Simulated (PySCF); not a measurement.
# C₂F₂S: NMR shifts, electronic excitations and K edges in gas and solvents

Aim: compute the NMR shifts, electronic excitations and K edges of C₂F₂S (`FC(F)=C=S`), and see what a dielectric continuum does where one was used.

Programs: PySCF 2.14.0, with density-fitted response routines of our own. Each step states its level of theory. These are calculated values for one molecule, in the gas phase or a continuum, unless marked as measured. Atoms count from 0, in the outputs and in this text.

### Step 1. The molecule as given

5 atoms, charge 0, multiplicity 1; geometry from: GFN2-xTB. The atoms were then displaced at random by about 0.01 Å, so the start is not that level's minimum.

Bonds of the start (Å): F0–C1 1.34, C1–F2 1.34, C1–C3 1.34, C3–S4 1.52.

### Step 2. Optimising the geometry at PBE0-D3(BJ)/def2-SVP

The job: settings as JSON, then the geometry in Å.

```
{"job": {"xc": "PBE0", "basis": "def2-SVP", "d3": "d3bj", "grid": 1, "shake": 0.01, "kind": "geom"}, "charge": 0, "multiplicity": 1}
F     -1.136110    -1.148190     0.518020
C     -0.497510    -0.012980     0.192640
F     -1.248480     1.076880     0.429970
C      0.754610     0.016640    -0.296200
S      2.161060     0.033680    -0.882320
```

Launch:

```bash
$ OMP_NUM_THREADS=1 python probes_run.py task.json out
```

The driver reads the jobs from task.json and runs them one after another.

Output:

```text
step   0  E = -673.24689877  max force = 0.065207
step   1  E = -673.24928031  max force = 0.006763
step   2  E = -673.24996212  max force = 0.004934
step   3  E = -673.24938391  max force = 0.014531
step   4  E = -673.25049669  max force = 0.002663
step   5  E = -673.25042827  max force = 0.003190
step   6  E = -673.25053237  max force = 0.000847
step   7  E = -673.25054146  max force = 0.000405
optimisation converged
```

It took 31 s on 1 thread of Intel Xeon at 2.50GHz, shared host; peak memory 0.32 GiB.

Along the way: (the energy doesn't fall at every step)

```csv
step,energy from step 0 (eV),largest force component (eV/Å)
0,0.0000,3.3531
1,-0.0648,0.3478
2,-0.0834,0.2537
3,-0.0676,0.7472
4,-0.0979,0.1369
5,-0.0960,0.1640
6,-0.0989,0.0436
7,-0.0991,0.0208
```

Distances of close pairs at the start and the end, largest changes first:

```csv
bond,before (Å),after (Å),change (Å)
C3–S4,1.524,1.560,+0.036
C1–F2,1.345,1.313,-0.031
F0–C1,1.343,1.314,-0.029
C1–C3,1.344,1.320,-0.025
```

The final coordinates are the input of the step that follows.

```csv
at the end point,value
point group (found at 0.08 Å tolerance),C2v
"rotational constants (GHz, main isotopes)","11.154, 2.124, 1.785"
dipole moment (D),0.56
```

### Step 3. NMR shieldings: PBE0/pcSseg-1 in acetone

The job: settings as JSON, then the geometry in Å.

```
{"job": {"kind": "nmr", "xc": "PBE0", "basis": "pcSseg-1", "solvent": "acetone", "pop": true}, "charge": 0, "multiplicity": 1}
F     -1.262232    -0.945455     0.572153
C     -0.497132     0.055034     0.198241
F     -1.074683     1.221458     0.374163
C      0.716459    -0.095810    -0.297947
S      2.151360    -0.268997    -0.884482
```

Method: GIAO PBE0/pcSseg-1 NMR shielding, non-relativistic, IEF-PCM acetone.

Output:

```text
coarse grid: 5968 points
cycle   1  E = -673.4387921677  dE =  9.135e-01  |g| = 5.839e-01  |ddm| = 2.510e+00
cycle   2  E = -673.3601489254  dE =  7.864e-02  |g| = 8.844e-01  |ddm| = 9.296e-01
cycle   3  E = -673.4966799134  dE = -1.365e-01  |g| = 8.256e-02  |ddm| = 5.868e-01
cycle   4  E = -673.4976553868  dE = -9.755e-04  |g| = 5.619e-02  |ddm| = 1.165e-01
cycle   5  E = -673.4984816486  dE = -8.263e-04  |g| = 6.958e-03  |ddm| = 4.572e-02
cycle   6  E = -673.4984901155  dE = -8.467e-06  |g| = 4.270e-03  |ddm| = 1.008e-02
cycle   7  E = -673.4984940430  dE = -3.928e-06  |g| = 2.937e-04  |ddm| = 3.324e-03
final grid: 57376 points
cycle   8  E = -673.5420681121  dE = -1.023e-05  |g| = 7.354e-03  |ddm| = 1.842e-02
cycle   9  E = -673.5420319199  dE =  3.619e-05  |g| = 1.389e-02  |ddm| = 1.698e-02
cycle  10  E = -673.5420818896  dE = -4.997e-05  |g| = 6.210e-04  |ddm| = 1.120e-02
cycle  11  E = -673.5420819705  dE = -8.088e-08  |g| = 2.433e-04  |ddm| = 6.228e-04
cycle  12  E = -673.5420819837  dE = -1.325e-08  |g| = 4.645e-05  |ddm| = 1.818e-04
cycle  13  E = -673.5420819842  dE = -5.189e-10  |g| = 1.152e-05  |ddm| = 4.840e-05
converged SCF energy = -673.5420819842

GIAO shielding tensors (ppm)
atom      isotropic    diamagn.    paramagn.     s11        s22        s33       span
  0 F      344.786     472.826    -128.040     -5.485    257.613    782.229    787.714
  1 C      -73.669     246.464    -320.133   -274.165    -20.486     73.645    347.809
  2 F      345.890     472.846    -126.957     -4.868    257.510    785.027    789.895
  3 C     -255.624     266.449    -522.073   -671.881   -140.963     45.973    717.854
  4 S    -1027.534    1055.065   -2082.599  -3681.816    -83.848    683.064   4364.880
```

Wall time 14 s (1 thread of Intel Xeon at 2.50GHz, shared host); peak memory 0.42 GiB.

The references, computed at this level on geometries of the same kind, shield at (ppm): 13C TMS 185.4, 19F CFCl3 180.4, 33S CS2 495. Their shielding less the atom's gives the shift. The references are single molecules in the same continuum, so shifts against H2O, NH3, PH3, H3PO4 or CFCl3 are not on the usual liquid scales and can be off by tens of ppm. Atoms listed in one row are averaged.

```csv
atoms,environment,σ (ppm),δ (ppm)
C3,cumulene carbon,-255.6,441.1
C1,fully substituted alkene carbon bonded to F,-73.7,259.1
"F0, F2",vinylic fluorine,345.3,-164.9
S4,thione sulfur,-1028,1523
```

The run also stored atomic charges by several schemes (e):

```csv
atoms,Mulliken,IAO,Hirshfeld,ESP fit
"F0, F2",-0.23,-0.23,-0.06,-0.10
C1,0.53,0.48,0.14,0.28
C3,-0.18,-0.21,-0.04,-0.13
S4,0.12,0.19,0.03,0.05
```

Mayer bond orders: F0–C1 1.01, C1–F2 1.01, C1–C3 1.69, C3–S4 1.89.

### Step 4. Shielding tensors: PBE0/pcSseg-1 in chloroform

The job: settings as JSON, then the geometry in Å.

```
{"job": {"kind": "nmr", "xc": "PBE0", "basis": "pcSseg-1", "solvent": "chloroform", "pop": false}, "charge": 0, "multiplicity": 1}
F     -1.262232    -0.945455     0.572153
C     -0.497132     0.055034     0.198241
F     -1.074683     1.221458     0.374163
C      0.716459    -0.095810    -0.297947
S      2.151360    -0.268997    -0.884482
```

With the program's defaults for keys left out, this is: GIAO PBE0/pcSseg-1 NMR shielding, non-relativistic, IEF-PCM chloroform.

Output:

```text
coarse grid: 5968 points
cycle   1  E = -673.4377511110  dE =  9.145e-01  |g| = 5.869e-01  |ddm| = 2.510e+00
cycle   2  E = -673.3535374219  dE =  8.421e-02  |g| = 8.991e-01  |ddm| = 9.476e-01
cycle   3  E = -673.4957005297  dE = -1.422e-01  |g| = 9.403e-02  |ddm| = 6.114e-01
cycle   4  E = -673.4971813854  dE = -1.481e-03  |g| = 5.883e-02  |ddm| = 1.311e-01
cycle   5  E = -673.4980925834  dE = -9.112e-04  |g| = 7.698e-03  |ddm| = 4.822e-02
cycle   6  E = -673.4981032334  dE = -1.065e-05  |g| = 4.615e-03  |ddm| = 1.094e-02
cycle   7  E = -673.4981078114  dE = -4.578e-06  |g| = 2.888e-04  |ddm| = 3.493e-03
final grid: 57376 points
cycle   8  E = -673.5416820058  dE = -1.000e-05  |g| = 7.395e-03  |ddm| = 1.838e-02
cycle   9  E = -673.5416421561  dE =  3.985e-05  |g| = 1.433e-02  |ddm| = 1.741e-02
cycle  10  E = -673.5416959448  dE = -5.379e-05  |g| = 6.249e-04  |ddm| = 1.173e-02
cycle  11  E = -673.5416960248  dE = -8.005e-08  |g| = 2.466e-04  |ddm| = 6.070e-04
cycle  12  E = -673.5416960380  dE = -1.321e-08  |g| = 5.280e-05  |ddm| = 1.878e-04
cycle  13  E = -673.5416960387  dE = -6.575e-10  |g| = 1.702e-05  |ddm| = 6.034e-05
converged SCF energy = -673.5416960387

GIAO shielding tensors (ppm)
atom      isotropic    diamagn.    paramagn.     s11        s22        s33       span
  0 F      345.181     472.793    -127.611    -11.027    257.301    789.270    800.297
  1 C      -74.758     246.465    -321.223   -277.618    -20.288     73.633    351.251
  2 F      346.311     472.813    -126.502    -10.374    257.205    792.104    802.478
  3 C     -258.769     266.390    -525.159   -681.292   -141.017     46.002    727.294
  4 S    -1050.083    1055.099   -2105.183  -3749.581    -83.560    682.891   4432.472
```

Run time: 7.2 s. Hardware: 1 thread of Intel Xeon at 2.50GHz, shared host; peak memory 0.42 GiB.

Key values: δ C3 443.9, C1 259.9, F0 -166.1, S4 1546 ppm (means over like atoms).

### Step 5. Ultraviolet spectrum: CAM-B3LYP/def2-SVPD

The job: settings as JSON, then the geometry in Å.

```
{"job": {"kind": "uv", "xc": "CAM-B3LYP", "basis": "def2-SVPD", "dynamic": true, "nstates": 6, "ntriplets": 0}, "charge": 0, "multiplicity": 1}
F     -1.262232    -0.945455     0.572153
C     -0.497132     0.055034     0.198241
F     -1.074683     1.221458     0.374163
C      0.716459    -0.095810    -0.297947
S      2.151360    -0.268997    -0.884482
```

Level: TDDFT CAM-B3LYP/def2-SVPD, vertical, gas phase, core orbitals frozen in the response.

Output:

```text
coarse grid: 5968 points
cycle   1  E = -673.4476620065  dE =  9.335e-01  |g| = 6.530e-01  |ddm| = 3.281e+00
cycle   2  E = -673.3709088868  dE =  7.675e-02  |g| = 9.080e-01  |ddm| = 1.302e+00
cycle   3  E = -673.5345897688  dE = -1.637e-01  |g| = 8.906e-02  |ddm| = 8.448e-01
cycle   4  E = -673.5362004915  dE = -1.611e-03  |g| = 4.946e-02  |ddm| = 1.735e-01
cycle   5  E = -673.5368341136  dE = -6.336e-04  |g| = 7.638e-03  |ddm| = 6.449e-02
cycle   6  E = -673.5368541452  dE = -2.003e-05  |g| = 2.065e-03  |ddm| = 1.879e-02
cycle   7  E = -673.5368559812  dE = -1.836e-06  |g| = 1.245e-03  |ddm| = 4.236e-03
final grid: 57376 points
cycle   8  E = -673.6103448419  dE = -1.287e-05  |g| = 2.465e-03  |ddm| = 3.779e-02
cycle   9  E = -673.6103437341  dE =  1.108e-06  |g| = 3.384e-03  |ddm| = 5.420e-03
cycle  10  E = -673.6103461947  dE = -2.461e-06  |g| = 2.540e-04  |ddm| = 3.367e-03
cycle  11  E = -673.6103462116  dE = -1.697e-08  |g| = 2.117e-04  |ddm| = 5.914e-04
cycle  12  E = -673.6103462235  dE = -1.190e-08  |g| = 2.848e-05  |ddm| = 2.363e-04
cycle  13  E = -673.6103462242  dE = -6.744e-10  |g| = 1.359e-05  |ddm| = 8.013e-05
converged SCF energy = -673.6103462242

Static polarisability (au): isotropic 48.221, principal 32.694 34.911 77.058

Singlet excitations
state   eV       nm        f      main configurations
  1   1.3505    918.1   0.00000   H->L 1.00
  2   5.0253    246.7   0.00000   H-2->L 0.99
  3   5.7734    214.8   0.00724   H->L+1 0.96
  4   5.8225    212.9   0.00021   H-1->L 0.60, H->L+2 0.35
  5   6.5496    189.3   0.01373   H->L+3 0.92
  6   7.0368    176.2   0.62369   H->L+2 0.49, H->L+6 0.30, H-1->L 0.18
```

Run time: 22 s. Hardware: 1 thread of Intel Xeon at 2.50GHz, shared host; peak memory 0.49 GiB.

The orbitals next to the gap, with their largest atomic shares:

```csv
orbital,eV,atoms
HOMO−3,-14.32,"S4 50 %, C3 20 %, F0 12 %"
HOMO−2,-11.99,"S4 39 %, C3 39 %, C1 12 %"
HOMO−1,-11.50,"S4 52 %, C3 39 %"
HOMO,-7.96,"S4 43 %, C3 21 %, C1 21 %"
LUMO,-2.31,"S4 44 %, C3 40 %, C1 7 %"
LUMO+1,0.91,"S4 46 %, C1 28 %, C3 12 %"
LUMO+2,1.27,"S4 32 %, C1 27 %, C3 26 %"
```

With each of the 6 states as a Gaussian band of 0.4 eV half-width at 1/e, the curve within the window shown has maxima at 176 nm (ε 25,000) L/(mol cm). Beyond the last state computed it falls off for lack of states. The curve at chosen wavelengths:

(nm, ε (L/mol/cm)): (169, 14400), (222, 243), (275, 0), (329, 0), (382, 0), (435, 0), (488, 0), (542, 0), (595, 0), (648, 0), (701, 0), (755, 0), (808, 0), (861, 0), (914, 0), (968, 0), (1021, 0), (1074, 0), (1127, 0), (1181, 0), (1234, 0), (1287, 0), (1340, 0), (1394, 0), (1447, 0), (1500, 0)

Leading natural transition orbitals of singlet state 6: the hole lies on S4 49 %; C1 25 %; C3 14 %; the particle on S4 49 %; C3 28 %; C1 12 %.

Leading natural transition orbitals of singlet state 1: the hole lies on S4 48 %; C1 26 %; C3 14 %; the particle on S4 46 %; C3 42 %.

Ground-state properties from the same run:

```csv
property,computed
dipole moment (D),0.80
polarisability (Å³),7.15
HOMO–LUMO gap (eV),5.65
−ε(HOMO) (eV),7.96
C6 with itself (au),848
```

The fields below are evaluated on a grid from the run's orbitals.

Frontier orbitals at CAM-B3LYP/def2-SVPD, with the share of their density that lies nearest to each atom:

```csv
orbital,energy (eV),lies on
HOMO,-7.96,S4 48 %; C1 25 %; C3 14 %
LUMO,-2.31,S4 46 %; C3 40 %
```

ELF in a plane through or near 5 of the atoms.

Ten even steps from ' ' (0.00) to '@' (0.89):
```
                                                        
                                                        
                                                        
                              ........                  
              ........      ..++****==::..              
          ..::----==--..    ::##%%%%%%==::              
      ..::==**********++..  ..%%@@==%%%%++..            
      ::==##%%%%####%%**--....##%%**##@@**..            
    ..==##@@##--==@@@@++==**==**@@%%%%##++..            
    ..++%%##..++++##%%====@@++==::==..                  
    ..++%%##..**++%%%%++::@@++++..--::                  
      ==##@@##--==@@@@**==**==**@@%%%%##++..            
      ::==##%%%%####%%**--....##%%==##@@**..            
      ..::==**********++..  ..%%@@==%%%%++..            
          ..::--------..    ::##@@@@##==::              
              ........      ..++****==::..              
                              ........                  
                                                        
                                                        
                                                        
```
The map spans 9.9 Å across and 7.4 Å up, centred on the molecule. Atoms in the plane (x, y in Å): F0 (1.3, 1.1), C1 (0.5, 0.0), F2 (1.3, -1.1), C3 (-0.8, 0.0), S4 (-2.3, 0.0).

On the surface of density 0.002 e/bohr³ the electrostatic potential runs from -0.33 V near S4 to 0.96 V near C1.

[end of part 1 of 2]
